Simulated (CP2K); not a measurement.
# C5H5Cl (SMILES CC1=CC/1=C\Cl) at 3 levels

We compute a comparison of 3 runs (PM3, GFN2-xTB, PM6) of C5H5Cl. 

The calculation is run with CP2K 2026.2.

4 further runs of the same task are left out: 2 that didn't finish, 2 set aside as unsound or not needed.

### 1 The structure to begin with

C5H5Cl: 11 atoms, total charge 0, spin state singlet. SMILES: `CC1=CC/1=C\Cl`. The shape is that of a GFN2-xTB optimisation.

Bond lengths: C1–C2 1.461 Å, C2–C3 1.325 Å, C2–C4 1.451 Å, C3–C4 1.452 Å, C4–C5 1.308 Å, C5–Cl6 1.749 Å, C1–H7 1.088 Å, C1–H8 1.090 Å, C1–H9 1.090 Å, C3–H10 1.062 Å, C5–H11 1.075 Å. Some angles: C1–C2–C3 151.5°, C1–C2–C4 145.6°, C3–C2–C4 62.9°, C2–C3–C4 62.8°, C2–C4–C3 54.3°, C2–C4–C5 153.1°, C3–C4–C5 152.6°, C4–C5–Cl6 121.3°, C2–C1–H7 111.0°, C2–C1–H8 109.8°.

### 2 Energy and gradient at PM3 (run 1)

molecule.xyz reads:

```xyz
11

C      0.007070    -1.353870     1.310870
C      0.353720    -0.213670     0.465290
C      1.166040     0.772920     0.115620
C     -0.060230     0.622480    -0.646280
C     -0.886540     0.973650    -1.597470
Cl    -0.540650     2.328260    -2.648590
H      0.809030    -1.578240     2.011680
H     -0.189040    -2.227600     0.689470
H     -0.904970    -1.132280     1.865820
H      2.064540     1.322480     0.251430
H     -1.818960     0.485890    -1.817850
```

qs.inp reads:

```
&GLOBAL
    PROJECT qs
    RUN_TYPE ENERGY_FORCE
    PRINT_LEVEL MEDIUM
&END GLOBAL

&FORCE_EVAL
    METHOD Quickstep
    &DFT
        CHARGE 0
        MULTIPLICITY 1
        # Quickstep
        &QS
            METHOD PM3
            EPS_DEFAULT 1.0E-10
            &SE
                &COULOMB
                    CUTOFF [angstrom] 50
                    RC_RANGE [angstrom] 0
                &END COULOMB
                &EXCHANGE
                    CUTOFF [angstrom] 50
                    RC_RANGE [angstrom] 0
                &END EXCHANGE
            &END SE
        &END QS
        &POISSON
            PERIODIC NONE
            POISSON_SOLVER ANALYTIC
        &END POISSON
        # self-consistent field
        &SCF
            SCF_GUESS ATOMIC
            EPS_SCF 1.0E-08
            MAX_SCF 40
            &OT ON
                MINIMIZER DIIS
                PRECONDITIONER FULL_SINGLE_INVERSE
            &END OT
            &OUTER_SCF
                EPS_SCF 1.0E-08
                MAX_SCF 5
            &END OUTER_SCF
        &END SCF
        &PRINT
            &MOMENTS
                PERIODIC F
                REFERENCE COM
                MAX_MOMENT 1
            &END MOMENTS
            &MO_CUBES
                NLUMO 5
                NHOMO -1
                WRITE_CUBE F
            &END MO_CUBES
            &HIRSHFELD OFF
            &END HIRSHFELD
        &END PRINT
    &END DFT
    &SUBSYS
        &CELL
            ABC [angstrom] 19.9 20.6 20.7
            PERIODIC NONE
        &END CELL
        &TOPOLOGY
            COORD_FILE_NAME molecule.xyz
            COORD_FILE_FORMAT XYZ
            &CENTER_COORDINATES
            &END CENTER_COORDINATES
        &END TOPOLOGY
    &END SUBSYS
    # extra output
    &PRINT
        &FORCES ON
        &END FORCES
    &END PRINT
&END FORCE_EVAL
```

Run with:

```sh
OMP_NUM_THREADS=1 cp2k.psmp -i qs.inp -o qs.out
```

Log:

```text
CP2K| version string:                                       CP2K version 2026.2
[...]
 GLOBAL| Method name                                                        CP2K
[...]
 GLOBAL| Run type                                                   ENERGY_FORCE
[...]
                             - Atoms:                                         11
[...]
                             - Spherical basis functions:                     29
[...]
 Number of electrons:                                                         32
[...]
     1 OT DIIS     0.80E-01    0.0     0.32366683       -28.5062946005 -2.85E+01
[...]
    31 OT DIIS     0.80E-01    0.0     8.1661E-09       -36.1245717544 -1.42E-14
  *** SCF run converged in    31 steps ***
  Core-core repulsion energy [eV]:                           2338.74085888907030
  Core Hamiltonian energy [eV]:                             -1475.99220910634199
  Two-electron integral energy [eV]:                        -3691.49647689033554
  Electronic energy [eV]:                                   -3321.74044755150999
  Total energy [eV]:                                         -982.99958866243969
  Atomic reference energy [eV]:                               986.31750111435144
  Heat of formation [kcal/mol]:                                76.51288486146477
[...]
 SE_DIPOLE| Moment [Debye]         -0.68810374       1.60962367      -2.07580237
 SE_DIPOLE| Derivative [a.u.]       0.00000000       0.00000000       0.00000000
 *** WARNING in qs_scf_post_se.F:140 :: Printing of MO cube files not ***
 *** implemented for Semi-Empirical method.                           ***
 ENERGY| Total FORCE_EVAL ( QS ) energy [hartree]            -36.124571754390793
[...]
```

It took 0.84 s on 1 thread of Arm Neoverse V1, shared host.

### 3 Energy and gradient at GFN2-xTB (run 2)

mol.inp reads:

```
&GLOBAL
    PROJECT mol
    RUN_TYPE ENERGY_FORCE
    PRINT_LEVEL MEDIUM
&END GLOBAL
&FORCE_EVAL
    METHOD QS
    &DFT
        &QS
            METHOD XTB
            EPS_DEFAULT 1.0E-10
            &XTB
                GFN_TYPE TBLITE
                &TBLITE
                    METHOD GFN2
                &END TBLITE
                CHECK_ATOMIC_CHARGES F
            &END XTB
        &END QS
        &POISSON
            PERIODIC NONE
            POISSON_SOLVER ANALYTIC
        &END POISSON
        &SCF
            SCF_GUESS ATOMIC
            EPS_SCF 1.0E-06
            MAX_SCF 150
            ADDED_MOS 4
            &DIAGONALIZATION
                ALGORITHM STANDARD
            &END DIAGONALIZATION
            &MIXING
                METHOD DIRECT_P_MIXING
                ALPHA 0.4
            &END MIXING
            &SMEAR ON
                METHOD FERMI_DIRAC
                ELECTRONIC_TEMPERATURE [K] 300
            &END SMEAR
        &END SCF
        &PRINT
            &MOMENTS
                PERIODIC F
                REFERENCE COM
                MAX_MOMENT 1
            &END MOMENTS
            &MO ON
                ENERGIES T
                OCCUPATION_NUMBERS T
                NDIGITS 6
                &EACH
                    QS_SCF 0
                &END EACH
                ADD_LAST NUMERIC
            &END MO
            &HIRSHFELD OFF
            &END HIRSHFELD
        &END PRINT
    &END DFT
    &SUBSYS
        &CELL
            ABC 11.9 12.6 12.7
            PERIODIC NONE
        &END CELL
        &COORD
            C      5.834280     4.895800     7.979325
            C      6.180930     6.036000     7.133745
            C      6.993250     7.022590     6.784075
            C      5.766980     6.872150     6.022175
            C      4.940670     7.223320     5.070985
            Cl     5.286560     8.577930     4.019865
            H      6.636240     4.671430     8.680135
            H      5.638170     4.022070     7.357925
            H      4.922240     5.117390     8.534275
            H      7.891750     7.572150     6.919885
            H      4.008250     6.735560     4.850605
        &END COORD
    &END SUBSYS
    &PRINT
        &FORCES ON
        &END FORCES
    &END PRINT
&END FORCE_EVAL
```

Run with:

```sh
OMP_NUM_THREADS=1 cp2k.psmp mol.inp > mol.out
```

Log:

```text
CP2K| version string:                                       CP2K version 2026.2
[...]
 GLOBAL| Method name                                                        CP2K
[...]
 GLOBAL| Run type                                                   ENERGY_FORCE
[...]
                             - Atoms:                                         11
[...]
                             - Spherical basis functions:                     34
[...]
 Number of electrons:                                                         32
[...]
  *** SCF run converged in    16 steps ***
[...]
 ENERGY| Total FORCE_EVAL ( QS ) energy [hartree]            -17.685597463637254
 FORCES| Atomic forces [hartree/bohr]
 FORCES|   Atom     x               y               z               |f|
 FORCES|      1 -2.86407107E-05  1.74984599E-05 -2.49858660E-05   4.18423220E-05
 FORCES|      2  3.21842043E-05 -4.31588472E-05  3.85358114E-05   6.62081404E-05
 FORCES|      3 -4.10609196E-06  8.33657206E-06  2.41137948E-06   9.60068622E-06
 FORCES|      4 -1.64922496E-05  5.78779845E-06  1.18571350E-05   2.11207140E-05
 FORCES|      5 -3.46214172E-06  1.52074169E-05 -2.69417307E-05   3.11305125E-05
 FORCES|      6  8.50743074E-07  2.47728285E-05 -1.06072381E-05   2.69616449E-05
 FORCES|      7  1.08143662E-05  1.49877007E-05  4.45433635E-05   4.82254385E-05
 FORCES|      8  4.19886730E-05 -3.81667485E-06  8.40228831E-07   4.21701512E-05
 FORCES|      9 -3.07999182E-05 -1.95266576E-05 -1.49304071E-05   3.94061211E-05
 FORCES|     10  2.42511854E-05 -1.90340226E-05 -2.41262316E-05   3.91470185E-05
 FORCES|     11 -2.65880598E-05 -1.05457433E-06  3.40355536E-06   2.68257570E-05
 FORCES| Sum     3.04220353E-16 -6.07153217E-17  9.16150836E-18
 FORCES| Total atomic force                                       3.10355130E-16
[...]
```

Wall time 0.26 s (1 thread of Arm Neoverse V1, shared host).

### 4 Energy and gradient at PM6 (run 3)

molecule.inp reads:

```
&GLOBAL
 PROJECT_NAME molecule
 RUN_TYPE ENERGY_FORCE
 PRINT_LEVEL MEDIUM
&END GLOBAL
&FORCE_EVAL
 METHOD QS
 &DFT
  &QS
   METHOD PM6
   EPS_DEFAULT 1.0E-10
   &SE
    &COULOMB
     CUTOFF [angstrom] 50
     RC_RANGE [angstrom] 0
    &END COULOMB
    &EXCHANGE
     CUTOFF [angstrom] 50
     RC_RANGE [angstrom] 0
    &END EXCHANGE
   &END SE
  &END QS
  &POISSON
   PERIODIC NONE
   POISSON_SOLVER ANALYTIC
  &END POISSON
  &SCF
   SCF_GUESS ATOMIC
   EPS_SCF 1.0E-07
   MAX_SCF 150
   ADDED_MOS 8
   &DIAGONALIZATION
    ALGORITHM STANDARD
   &END DIAGONALIZATION
   &MIXING
    METHOD DIRECT_P_MIXING
    ALPHA 0.4
   &END MIXING
  &END SCF
  &PRINT
   &MOMENTS
    PERIODIC F
    REFERENCE COM
    MAX_MOMENT 1
   &END MOMENTS
   &MO ON
    ENERGIES T
    OCCUPATION_NUMBERS T
    NDIGITS 6
    &EACH
     QS_SCF 0
    &END EACH
    ADD_LAST NUMERIC
   &END MO
   &HIRSHFELD OFF
   &END HIRSHFELD
  &END PRINT
 &END DFT
 &SUBSYS
  &CELL
   ABC 11.9 12.6 12.7
   PERIODIC NONE
  &END CELL
  &COORD
   SCALED T
   C    0.49027563   0.38855556   0.62829331
   C    0.51940588   0.47904762   0.56171220
   C    0.58766807   0.55734841   0.53417913
   C    0.48462017   0.54540873   0.47418701
   C    0.41518235   0.57327937   0.39929016
   Cl   0.44424874   0.68078810   0.31652480
   H    0.55766723   0.37074841   0.68347520
   H    0.47379580   0.31921190   0.57936417
   H    0.41363361   0.40614206   0.67199016
   H    0.66317227   0.60096429   0.54487283
   H    0.33682773   0.53456825   0.38193740
  &END COORD
 &END SUBSYS
 &PRINT
  &FORCES ON
  &END FORCES
 &END PRINT
&END FORCE_EVAL
```

Run with:

```sh
OMP_NUM_THREADS=1 cp2k.psmp molecule.inp > molecule.out
```

Log:

```text
CP2K| version string:                                       CP2K version 2026.2
[...]
 GLOBAL| Method name                                                        CP2K
[...]
 GLOBAL| Run type                                                   ENERGY_FORCE
[...]
                             - Atoms:                                         11
[...]
                             - Spherical basis functions:                     34
[...]
 Number of electrons:                                                         32
[...]
     1 P_Mix/Diag. 0.40E+00    0.0     0.68192900       -26.2072316038 -2.62E+01
[...]
    18 DIIS/Diag.  0.61E-07    0.0     0.00000008       -34.2511098249 -4.97E-14
  *** SCF run converged in    18 steps ***
  Core-core repulsion energy [eV]:                           2405.10158890265211
  Core Hamiltonian energy [eV]:                             -1483.77004577813159
  Two-electron integral energy [eV]:                        -3706.70328016766052
  Electronic energy [eV]:                                   -3337.12168586196231
  Total energy [eV]:                                         -932.02009695930974
  Atomic reference energy [eV]:                               934.75842911435143
  Heat of formation [kcal/mol]:                                63.14744464412649
[...]
 SE_DIPOLE| Moment [Debye]         -0.34871998       2.46561569      -2.66105486
 SE_DIPOLE| Derivative [a.u.]       0.00000000       0.00000000       0.00000000
 ENERGY| Total FORCE_EVAL ( QS ) energy [hartree]            -34.251109824932769
[...]
```

Run time: 0.26 s. Hardware: 1 thread of Arm Neoverse V1, shared host.

### 5 Overview of the runs

| run | level | SCF convergence threshold | iteration cap | energy (Eh) | dipole moment (D) | heat of formation (kcal/mol) | largest force (eV/Å) | wall time |
| --- | --- | --- | --- | --- | --- | --- | --- | --- |
| 1 | PM3 | 1e-08 | 40 | -36.124572 | 2.72 | 76.5 | 1.473 | 0.84 s |
| 2 | GFN2-xTB | 1e-06 | 150 | -17.685597 | 4.54 | – | 0.003 | 0.26 s |
| 3 | PM6 | 1e-07 | 150 | -34.251110 | 3.64 | 63.1 | 1.185 | 0.26 s |

### 6 Results

| quantity | value |
| --- | --- |
| run 3: total energy | -34.25111 Eh |
| run 3: dipole moment | 3.64 D |
| run 3: HOMO energy | -8.96 eV |
| run 3: LUMO energy | 0.26 eV |
| run 3: HOMO–LUMO gap | 9.22 eV |
| run 3: heat of formation at this unrelaxed shape | 63.1 kcal/mol |
| run 3: largest force on an atom | 1.185 eV/Å |

**Reading.** The dipole moment (its size) runs from 2.72 D (PM3) to 4.54 D (GFN2-xTB). Some of these are taken from atomic charges alone. Force-field and semi-empirical energies have zeros of their own, so their totals don't compare. All runs together took 1.4 s, the longest 0.84 s.
